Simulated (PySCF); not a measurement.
## Identify the compound

The spectra below were simulated for a compound C₃H₄O₂.

$^{1}$H NMR (600 MHz, computed): δ 8.08 (ddd, J = 15.8, 7.5, 1.1 Hz, 1H), 7.94 (t, J = 1.4 Hz, 1H), 5.23 (d, J = 15.8 Hz, 1H), 4.82 (dd, J = 7.5, 1.8 Hz, 1H).

$^{13}$C{$^{1}$H} NMR (computed): δ 167.0 (CH), 153.1 (CH), 107.2 (CH2).

Level of theory: geometry from PBE0-D3(BJ)/def2-SVP, shieldings: GIAO CAM-B3LYP/pcSseg-2, J: B3LYP/pcJ-1, in PySCF (non-relativistic Hamiltonian, a single conformation, no solvent).

Referencing at the same level of theory: $^{1}$H, $^{13}$C vs TMS.

What is the structure?

## Answers


- The formula gives 2 degrees of unsaturation (no ring in the answer).
- 3 carbon signals for 3 carbons: no two carbons are equivalent.
- Carbon types of the structure: 2 × CH, 1 × CH2, which accounts for all hydrogens.
- δC 167.0: ester carbonyl carbon; lone-pair donation from the attached heteroatom keeps it upfield of a ketone carbonyl.
- δC 153.1: alkene carbon bearing oxygen; an sp2 carbon further deshielded by the attached heteroatom.
- δC 107.2: β carbon of an enol-ether or enamine type C=C; the O or N lone pair pushes π density onto this β carbon and shields it.
- δH 8.08: hydrogen on an alkene carbon bearing oxygen.
- δH 7.94: hydrogen on an ester carbonyl carbon.
- δH 5.23, 4.82: hydrogen on a β carbon of an enol-ether or enamine type C=C.
- The protons at 5.23 and 8.08 share a coupling of 15.8 Hz (vicinal, trans across C=C).
- The protons at 4.82 and 8.08 share a coupling of 7.5 Hz (vicinal, cis across C=C).

These data were computed for `C=COC=O`.

This is the structure that produced the data.

Multiplet labels drop couplings under 1 Hz and merge nearly equal ones. Unscaled 3J(H,H) at this level run about 10 % above measured values. Shifts are as computed, not scaled to solution data. Of 1211 compounds with measured shifts, 218 miss one by over three times the rms of a fit or turn the order of signals round; such compounds aren't used in these exercises.

Wall times with 9 atoms in the input: B3LYP/pcJ-1 indirect spin-spin coupling, 23 s; CAM-B3LYP/pcSseg-2 NMR shielding, 25 s. They ran on one thread (processor not recorded). This isn't a like-for-like benchmark.
